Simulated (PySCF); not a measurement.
An unknown is described by computed data only.

Formula: C4H8S.

- NMR, other nuclei: isotropic shieldings of nuclei other than C and H, by class: -508 (1 S) ppm [GIAO PBE0/pcSseg-1]
- Rotational structure: rotational constants A, B, C: 6.003, 2.701, 2.091 GHz [PBE0-D3(BJ)/def2-SVP]
- Polarisability: 72.1 au [CAM-B3LYP/def2-SVPD]
- Triplet: lowest triplet excitation (Tamm–Dancoff): 2.09 eV [TDA CAM-B3LYP/def2-SVPD]
- 1H NMR: chemical shifts (computed TMS as zero) by class: 2.96 (2 H), 2.91 (3 H), 1.28 (3 H) ppm [GIAO PBE0/pcSseg-1]
- Valence photoelectron: vertical ionisation energy: 8.48 eV [ΔSCF CAM-B3LYP/def2-SVPD]
- 13C NMR: chemical shifts (computed TMS as zero) by class: 278.8 (1 C), 52.9 (1 C), 40.5 (1 C), 17.3 (1 C) ppm [GIAO PBE0/pcSseg-1]
- UV, strongest line: among the 10 lowest singlet transitions: S2 at 5.76 eV (215 nm, f = 0.289) [TDDFT CAM-B3LYP/def2-SVPD]
- Dipole: 3.03 D [CAM-B3LYP/def2-SVPD]
- UV, first state: lowest singlet excitation: 2.55 eV (487 nm, f = 0.000) [TDDFT CAM-B3LYP/def2-SVPD]

Gas-phase values; electronic properties from PySCF, density fitting. Levels stand in brackets. One conformer (not necessarily the lowest) at the PBE0-D3(BJ)/def2-SVP geometry, without solvent, vibrations or thermal averaging. NMR classes are plain means over equivalent atoms (diastereotopic ones count apart unless rotation or inversion swaps them), as if these changed places fast.

Task: Give a SMILES that accounts for the data.

Result: Numbering: `[CH3:1][CH2:2][C:3]([CH3:4])=[S:5]`. Its formula, C4H8S, gives 1 degree of unsaturation: 0 rings and 1 π bond in the structure found. 4 carbons fall into 4 classes; from least to most shielded: thiocarbonyl carbon [C3] (278.8 ppm), chain CH2 carbon [C2] (52.9 ppm), methyl carbon [C4] (40.5 ppm), methyl carbon [C1] (17.3 ppm). Hydrogen classes from least to most shielded: 2 H on a chain CH2 carbon, C2 (2.96 ppm), 3 H on a methyl carbon, C4 (2.91 ppm), 3 H on a methyl carbon, C1 (1.28 ppm). The other shieldings belong to: -508 ppm, thiocarbonyl sulfur [S5]. S1 is mainly HOMO→LUMO (weight 0.99); the largest Löwdin shares of the orbital it empties are 0.76 on the thiocarbonyl sulfur, 0.11 on the thiocarbonyl carbon, 0.04 on the chain CH2 carbon and 0.04 on a methyl carbon, of the orbital it fills 0.41 on the thiocarbonyl sulfur, 0.38 on the thiocarbonyl carbon, 0.05 on a methyl carbon and 0.04 on the chain CH2 carbon. The optimised geometry has point group C1 and is an asymmetric top. Structure: `CCC(C)=S`. Computed isomers that give other values at the same levels: `C=CSCC` (rotational constant A: 16.598 GHz; this holds for the one conformer computed); `CC1(C)CS1` (13C chemical shifts (computed TMS as zero) by class: 41.9 (1 C), 38.6 (1 C), 30.6 (2 C) ppm); `CSC1CC1` (13C chemical shifts (computed TMS as zero) by class: 20.2 (1 C), 18.5 (1 C), 9.4 (2 C) ppm). The assignments are read from this structure; whether some other isomer fits the data as well wasn't checked.

The values belong to the conformer `[CH3:1][CH2:2][C:3]([CH3:4])=[S:5]`: C1–C2–C3–C4 67°.

Wall times with 13 atoms in the input: PBE0/pcSseg-1 NMR shielding (3 runs), 11 to 13 s each; PBE0-D3(BJ)/def2-SVP geometry optimisation (2 runs), 25 to 36 s each; TDDFT CAM-B3LYP/def2-SVPD, 61 s. They ran on one thread of Arm Neoverse V1 (where recorded). This isn't a like-for-like benchmark. Some hosts were shared with other jobs, which can slow a run.
